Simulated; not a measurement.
Chalcopyrite AgAlS2, treated with r²SCAN-D4 (PAW).

Numerical settings: plane-wave cutoff 560 eV, 8×8×8 k mesh, Fermi–Dirac smearing 0.01 eV, no spin polarisation, scalar-relativistic PAW data made under PBE.

A third-order Birch–Murnaghan fit to the energies gives V0 = 20.968 Å³/atom, B0 = 72.7 GPa, B′ = 4.6.

| V (Å³/atom) | P (GPa) |
|---|---|
| 20.130 | [?] |
| 20.549 | [?] |
| 20.969 | 0.00 |
| 21.388 | -1.38 |
| 21.808 | [?] |

Q: Estimate the withheld pressures from this fit; the answers are the runs' own values.

A: 
- 20.130, P (GPa): 3.25
- 20.549, P (GPa): 1.53
- 21.808, P (GPa): -2.61

The formula P = (3/2) B0 (x^(7/3) − x^(5/3)) [1 + (3/4)(B′ − 4)(x^(2/3) − 1)] with x = V0/V meets the computed pressures within 0.01 GPa when these rounded values are put in.

Shape and atoms are relaxed at each volume.

Note: the bulk modulus comes from volumes at which shape and atoms were relaxed.

The computed numbers hold no vibrational or temperature effects.

The program is a quantum-chemistry and plane-wave code.
